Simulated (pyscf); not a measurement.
**Routes from •O–CH₂–CH₂–OH (SMILES [O]CCO)**

Candidate steps break at most two bonds and form at most two. Each was searched with GFN2-xTB (tblite) first. PySCF, gas phase, ωB97X-D3(BJ)/def2-SVP geometries. Energies: ωB97M-D3(BJ)/def2-TZVP, kcal/mol, from the reactant's lowest minimum found, doublet surface; ΔG‡ with ideal gas, 1 atm, RRHO with modes under 100 cm⁻¹ raised to 100, one conformer, R ln 2 for chiral ones without a mode under 150 cm⁻¹.

```tsv
products	type	ΔE‡	ΔE	ΔG‡ 298 K	ΔG‡ 900 K	ν‡ (cm⁻¹)
HO–CH•–CH₂–OH	hydrogen shift	30.7	-9.7	28.1	29.2	1949i
•H₂C–O–CH₂–OH	group migration	49.6	-2.5	47.9	47.9	1227i
oxirane + OH•	ring closure with loss of a group	53.3	+40.0	50.9	49.9	1002i
•H₂C–CH₂–O–OH	group migration	89.1	+54.6	86.5	86.3	1953i
```

Row 1: On the product side the descent ends in a point that may be a rotor saddle (no frequency run), 3.5 kcal/mol over the lowest minimum found and 36.3 kcal/mol under the saddle at ωB97X-D3(BJ)/def2-TZVP. Row 3: On the reactant side the descent ends in a point that may be a rotor saddle (no frequency run), 2.4 kcal/mol over the lowest minimum found and 51.5 kcal/mol under the saddle at ωB97X-D3(BJ)/def2-TZVP. 

Under all of these lies the exit to H₂C=O + •H₂C–OH (no saddle counted: cutting one bond, which may have a small barrier of its own, costs +14.2 kcal/mol at ωB97M-D3(BJ)/def2-TZVP). Plain bond fissions and candidates not yet searched are not listed, and one of them may be faster. Each barrier is that of the saddle found; lower ones may exist. Left out: orbital degeneracy and the spin-orbit lowering of OH.
